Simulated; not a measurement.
We consider spinel ZnGa₂O₄, described by LDA (PAW).

Numerical settings: plane-wave cutoff 520 eV, 8×8×8 k mesh, Fermi–Dirac smearing 0.01 eV, scalar-relativistic PAW data made under PBE.

Response to compression and expansion:

Shape and atoms are relaxed at each volume.

| V (Å³/atom) | P (GPa) | direct gap at Γ (eV) | smallest gap on the k mesh (eV) |
|---|---|---|---|
| 9.615 | 9.17 | 3.277 | 3.061 |
| 9.815 | 4.33 | 3.121 | 2.910 |
| 10.015 | 0.00 | 2.971 | 2.764 |
| 10.216 | -3.88 | 2.826 | 2.623 |
| 10.416 | -7.36 | 2.686 | 2.486 |

The fundamental gap (2.76 eV at the equilibrium volume, with added k points) lies elsewhere than Γ–Γ.

Note: the bulk modulus comes from volumes at which shape and atoms were relaxed.

Spin–orbit coupling is not included.

The program is a first-principles code.
